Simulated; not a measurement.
# hcp Zn

These are PBE (PAW) values and carry that method's errors.

Run with plane-wave cutoff 500 eV, 20×12×1 k mesh (along the axes of the cell as run), Fermi–Dirac smearing 0.1 eV, scalar-relativistic PAW data made under PBE.

Cell: relaxed at this level.

surface energy of the (10-10) face: 0.59 J/m²
work function of the (10-10) face: 4.17 eV

The slab of 12 atoms is relaxed and unreconstructed.

Static lattice: no zero-point or thermal effects.

The program is a quantum-chemistry and plane-wave code.
